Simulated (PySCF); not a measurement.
Species: C₅H₁₀N (doublet state).
Numbering: `[CH2:1]/[CH:2]=[CH:3]/[N:4]([CH3:5])[CH3:6]` (hydrogens: H7, H8 on C1; H9 on C2; H10 on C3; H11, H12, H13 on C5; H14, H15, H16 on C6)

Cartesian coordinates in Å at the GFN2-xTB level; atoms count from 1:
```
atom  x, y, z in Å
C1     2.8905   -0.1444    0.1565
C2     1.5600   -0.4557    0.2056
C3     0.5487    0.4699    0.0127
N4    -0.8017    0.2447    0.1263
C5    -1.3017   -1.0916    0.3161
C6    -1.7078    1.1506   -0.5303
H7     3.6465   -0.8936    0.2975
H8     3.2217    0.8620   -0.0283
H9     1.2947   -1.4871    0.3937
H10    0.8139    1.4953   -0.1972
H11   -1.2005   -1.7082   -0.5867
H12   -2.3576   -1.0402    0.5814
H13   -0.7637   -1.5727    1.1314
H14   -1.9180    0.8452   -1.5642
H15   -2.6523    1.1839    0.0167
H16   -1.2802    2.1510   -0.5472
```

The hyperfine couplings belong to this conformer and change with its torsions.

The calculation used UKS B3LYP, pcH-1 on C H N, non-relativistic, mean-field spin-orbit, GIAO in PySCF. Geometry: GFN2-xTB, one conformer, isolated molecule. A GFN2-xTB geometry isn't a minimum of the functional, and hyperfine couplings can be far from their values at a DFT geometry. The frame is twisted about the C3–N4 bond at this geometry (dihedral C2–C3–N4–C5 = -8°); couplings at other torsion angles weren't computed. No stability test was run, so a lower SCF solution isn't excluded.

Mulliken spin populations: C1 +0.625, C2 -0.200, C3 +0.476, N4 +0.140, C5 -0.014, C6 -0.010, H7 -0.029, H8 -0.026, H9 +0.006, H10 -0.021, H11 +0.023, H12 +0.001, H13 +0.006, H14 +0.023, H15 0.000, H16 +0.001. Main spin sites, with 60 % or more of the largest population: C1, C3; positions count bonds from the nearest.

(1) Give the computed dipolar 1H tensors of H11, H12, H13, H14, H15, H16.

(2) Estimate them with point dipoles: put each population ρk at its nucleus, leave out the nucleus itself and the atom bound to it, and sum T = Σ [ρk/(2S)]·C·(3 n nᵀ − 1)/r³ with C = μ0 gₑ μB g_N μN/(4π h) = 79.06 MHz Å³.

Results:

(1) 
| atom | position | distance from C1 (Å) | T1 (MHz) | T2 | T3 |
| --- | --- | --- | --- | --- | --- |
| H11 | 3 bonds from C3 | 4.44 | -2.26 | -1.63 | 3.89 |
| H12 | 3 bonds from C3 | 5.34 | -2.43 | -1.89 | 4.32 |
| H13 | 3 bonds from C3 | 4.04 | -2.57 | -1.86 | 4.42 |
| H14 | 3 bonds from C3 | 5.20 | -2.20 | -1.81 | 4.01 |
| H15 | 3 bonds from C3 | 5.70 | -2.48 | -2.02 | 4.50 |
| H16 | 3 bonds from C3 | 4.81 | -2.54 | -2.17 | 4.71 |

(2) 
```json
{"atom": "H11", "T1 (MHz)": "-2.64", "T2": "-2.24", "T3": "4.89", "T3, computed": "3.89", "difference in T3 (%)": "+26"}
{"atom": "H12", "T1 (MHz)": "-2.44", "T2": "-1.96", "T3": "4.40", "T3, computed": "4.32", "difference in T3 (%)": "+2"}
{"atom": "H13", "T1 (MHz)": "-3.01", "T2": "-2.20", "T3": "5.21", "T3, computed": "4.42", "difference in T3 (%)": "+18"}
{"atom": "H14", "T1 (MHz)": "-2.63", "T2": "-2.31", "T3": "4.93", "T3, computed": "4.01", "difference in T3 (%)": "+23"}
{"atom": "H15", "T1 (MHz)": "-2.55", "T2": "-1.90", "T3": "4.45", "T3, computed": "4.50", "difference in T3 (%)": "-1"}
{"atom": "H16", "T1 (MHz)": "-3.49", "T2": "-2.50", "T3": "5.99", "T3, computed": "4.71", "difference in T3 (%)": "+27"}
```

Time: 49 s (grids of density and orbitals included); peak memory 0.97 GiB. Hardware: one thread of an Arm Neoverse V1, shared host with 32 logical CPUs at a one-minute load of 24.
